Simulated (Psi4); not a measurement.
**wB97X/def2-SVPD run of C2H5O− (ethanolate)**

Aim: the vertical ionisation energy of C2H5O− (ethanolate) at wB97X/def2-SVPD, from 2 runs. 

Program for the calculation: Psi4 1.11.

2 further runs of the same task are left out: 2 set aside as unsound or not needed. Runs told in other sessions of the task aren't counted.

## (1) The system as given

C2H5O−: 8 atoms, total charge -1, spin state singlet. SMILES: `CC[O-]`. Geometry: relaxed at PBE0-D4/def2-TZVPD.

Bond lengths: C1–C2 1.548 Å, C2–O3 1.325 Å, C1–H4 1.103 Å, C1–H5 1.097 Å, C1–H6 1.097 Å, C2–H7 1.138 Å, C2–H8 1.138 Å. Some angles: C1–C2–O3 114.4°, C1–C2–H7 104.5°, C1–C2–H8 104.5°, O3–C2–H7 114.8°, O3–C2–H8 114.8°, C2–C1–H4 112.2°, C2–C1–H5 109.5°, C2–C1–H6 109.5°, H7–C2–H8 102.5°, H4–C1–H5 108.9°.

## (2) The energy at wB97X/def2-SVPD

Input file c2h5o.in:

```
memory 2.2 GB

molecule system {
  -1 1
  C     -0.440680     0.576090    -0.258010
  C      0.455590    -0.573780     0.261950
  O      1.696460    -0.210870     0.553250
  H     -1.463760     0.234370    -0.488810
  H      0.003400     1.006710    -1.163790
  H     -0.492690     1.370710     0.496300
  H      0.369470    -1.383990    -0.532330
  H     -0.127780    -1.019260     1.131420
  units angstrom
  symmetry c1
}

set globals {
  basis def2-SVPD
  puream true
  e_convergence 1e-09
  d_convergence 1e-08
  scf_type pk
  dft_radial_points 99
  dft_spherical_points 590
}

e_tot, wfn = energy("wb97x", return_wfn=True)
```

Launch:

```
psi4 c2h5o.in c2h5o.out -n 1
```

c2h5o.out, shortened:

```text
[...]
  Running in c1 symmetry.
[...]
  Nuclear repulsion =   74.411617335371673
[...]
  Multiplicity = 1
[...]
  Nalpha       = 13
  Nbeta        = 13
[...]
    Number of basis functions: 103
[...]
   @RKS iter   1:  -153.94249836632571   -3.94423e-01   7.93126e-03 DIIS/ADIIS
[...]
   @RKS iter  13:  -154.27957074761034   -1.89857e-11   4.96326e-09 DIIS
[...]
    Orbital Energies [Eh]
    ---------------------
    Doubly Occupied:
       1A    -18.876399     2A    -10.090172     3A    -10.069470
       4A     -0.814742     5A     -0.641669     6A     -0.481302
       7A     -0.355821     8A     -0.334571     9A     -0.277240
      10A     -0.256535    11A     -0.229097    12A     -0.073926
      13A     -0.070845
[...]
  @RKS Final Energy:  -154.27957074761034
   => Energetics <=
    Nuclear Repulsion Energy =             74.4116173353716732
    One-Electron Energy =                -362.4775086913244877
    Two-Electron Energy =                 148.5661844342747315
    DFT Exchange-Correlation Energy =     -14.7798638259322512
    Empirical Dispersion Energy =           0.0000000000000000
    VV10 Nonlocal Energy =                  0.0000000000000000
    Total Energy =                       -154.2795707476103360
[...]
 Multipole Moments:
 ------------------------------------------------------------------------------------
     Multipole            Electronic (a.u.)      Nuclear  (a.u.)        Total (a.u.)
 ------------------------------------------------------------------------------------
 L = 1.  Multiply by 2.5417464519 to convert [e a0] to [Debye]
 Dipole X            :          2.8300735           -4.2623356           -1.4322621
 Dipole Y            :         -0.3004692            0.5211216            0.2206524
 Dipole Z            :          0.9116859           -1.3881322           -0.4764463
 Magnitude           :                                                    1.5254715
[...]
```

It took 19 s on 1 thread of Intel Xeon 6975P-C (Granite Rapids), shared host; peak memory 1.2 GiB.

## (3) Doublet neutral C2H5O: energy and gradient at U-wB97X/def2-SVPD

Input file job.py:

```python
import psi4

psi4.set_memory('2200 MB')
psi4.set_num_threads(1)
psi4.set_output_file('c2h5o.out', False)

molecule = psi4.geometry("""
0 2
C     -0.440680     0.576090    -0.258010
C      0.455590    -0.573780     0.261950
O      1.696460    -0.210870     0.553250
H     -1.463760     0.234370    -0.488810
H      0.003400     1.006710    -1.163790
H     -0.492690     1.370710     0.496300
H      0.369470    -1.383990    -0.532330
H     -0.127780    -1.019260     1.131420
symmetry c1
""")

psi4.set_options({
    'reference': 'uks',
    'puream': True,
    'e_convergence': 1e-09,
    'd_convergence': 1e-08,
    'scf_type': 'pk',
    'dft_radial_points': 99,
    'dft_spherical_points': 590,
    'maxiter': 100,
})

e_tot, wfn = psi4.gradient('wb97x/def2-SVPD', return_wfn=True)
psi4.oeprop(wfn, 'QUADRUPOLE', 'DIPOLE', 'LOWDIN_CHARGES')
print('gradient / Eh bohr^-1')
print(e_tot.np.round(6))
print(f'energy = {wfn.energy():.10f} Eh')
```

Launch:

```
python job.py
```

c2h5o.out, shortened:

```text
[...]
  Running in c1 symmetry.
[...]
  Nuclear repulsion =   74.411617335371673
[...]
  Multiplicity = 2
[...]
  Nalpha       = 13
  Nbeta        = 12
[...]
    Number of basis functions: 103
[...]
   @UKS iter   1:  -154.04109267631665   -4.93017e-01   5.36029e-03 DIIS/ADIIS
[...]
   @UKS iter  14:  -154.21607576991758   -1.73372e-12   4.93543e-09 DIIS
[...]
   @S^2 Observed:                7.552346831E-01
[...]
    Orbital Energies [Eh]
    ---------------------
    Alpha Occupied:
       1A    -19.261021     2A    -10.341080     3A    -10.268866
       4A     -1.168552     5A     -0.868534     6A     -0.731628
       7A     -0.619816     8A     -0.588214     9A     -0.544044
      10A     -0.503293    11A     -0.493649    12A     -0.427936
      13A     -0.393338
    Alpha Virtual:
      14A      0.095593    15A      0.127975    16A      0.149807
      17A      0.161010    18A      0.184841    19A      0.192172
      20A      0.196268    21A      0.222241    22A      0.225618
      23A      0.237125    24A      0.254777    25A      0.266542
[...]
  @UKS Final Energy:  -154.21607576991758
   => Energetics <=
    Nuclear Repulsion Energy =             74.4116173353716732
    One-Electron Energy =                -355.7784736164570631
    Two-Electron Energy =                 141.8041085002292050
    DFT Exchange-Correlation Energy =     -14.6533279890613919
    Empirical Dispersion Energy =           0.0000000000000000
    VV10 Nonlocal Energy =                  0.0000000000000000
    Total Energy =                       -154.2160757699175804
  UHF NO Occupations:
  HONO-2 :   11  A 1.9994371
  HONO-1 :   12  A 1.9985666
[...]
  -Total Gradient:
     Atom            X                  Y                   Z
    ------   -----------------  -----------------  -----------------
       1       -0.006751231191     0.000922676413    -0.002228996341
       2        0.056412740278    -0.006477113475     0.018278187326
       3       -0.014785483137     0.008411508753    -0.006262935827
       4       -0.002520346373     0.000651480405    -0.000895502740
       5        0.000626246596    -0.000717144730     0.002055541880
       6        0.001524813223    -0.001369942398    -0.000947117506
       7       -0.014498608246    -0.002729816222    -0.014223348507
       8       -0.020012156237     0.001311412674     0.004222294692
[...]
```

On the terminal:

```text
gradient / Eh bohr^-1
[[-0.006751  0.000923 -0.002229]
 [ 0.056413 -0.006477  0.018278]
 [-0.014785  0.008412 -0.006263]
 [-0.00252   0.000651 -0.000896]
 [ 0.000626 -0.000717  0.002056]
 [ 0.001525 -0.00137  -0.000947]
 [-0.014499 -0.00273  -0.014223]
 [-0.020012  0.001311  0.004222]]
energy = -154.2160757699 Eh
```

Wall time 36 s (1 thread of Intel Xeon 6975P-C (Granite Rapids), shared host); peak memory 1.2 GiB.

## (4) Outcome

Level: wB97X/def2-SVPD.

```
                                                             quantity          value
                                         singlet C2H5O−: total energy  -154.27957 Eh
                                          singlet C2H5O−: HOMO energy       -1.93 eV
                                          singlet C2H5O−: LUMO energy        6.77 eV
singlet C2H5O−: HOMO–LUMO gap (to an unbound level, set by the basis)        8.70 eV
                                  doublet neutral C2H5O: total energy  -154.21608 Eh
                                 doublet neutral C2H5O: dipole moment         2.13 D
            doublet neutral C2H5O: HOMO energy (highest over α and β)      -10.16 eV
             doublet neutral C2H5O: LUMO energy (lowest over α and β)       -1.62 eV
                                          doublet neutral C2H5O: ⟨S²⟩          0.755
                      doublet neutral C2H5O: largest force on an atom     3.067 eV/Å
                  vertical detachment energy (to the doublet neutral)       1.728 eV
```

**Reading.** The vertical ionisation energy comes to 1.73 eV (167 kJ/mol). The negative HOMO energy of the first species, 1.93 eV, lies 0.20 eV above that difference.
